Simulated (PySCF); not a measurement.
Input for PySCF:
```python
from pyscf import gto, scf, dft

mol = gto.M(
    atom='''
C    -0.05774864    0.65750333    0.00623833
O    -0.03498085   -0.74857812   -0.00758921
H    -1.10610419    0.95010140    0.00407242
H     0.88017380   -1.04794998   -0.00613415
H     0.42182552    1.06188832    0.90433371
H     0.43044352    1.07956523   -0.87898825
''',
    basis='6-31g',
    spin=4,
    verbose=5,
)

mf = dft.ROKS(mol)
mf.xc = 'pbe'
mf.kernel()
mf.analyze()
```

Question: What does this run give for the nuclear repulsion energy, dipole moment and total energy?

Answer: 
The nuclear repulsion energy is 40.5175 Eh and the dipole moment comes out as 1.10 D. The total energy is -114.8750 Eh.

These values belong to methanol held in a quintet (spin=4, four unpaired electrons), which is an excited state: the ground state is a closed-shell singlet. The SCF solution isn't shown to be the lowest quintet either.
